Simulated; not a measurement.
**hcp Na (model structure): lattice parameter c by level of theory**

No measured value is used here.

| level (code) | value (Å) |
|---|---|
| LDA | 5.901 |
| PBE | (withheld) |
| PBEsol | 6.072 |
| r²SCAN | 6.154 |

Problem. Fill in the missing entries.

Solution. 
- PBE, value (Å): 6.111

The program's density-functional and Hartree–Fock values are scalar-relativistic unless marked +SOC, with PAW data made under PBE.

A model structure was made by putting elements into a prototype or built by hand; it is no filed structure, need not be a known phase, and can be a saddle point held by its symmetry.
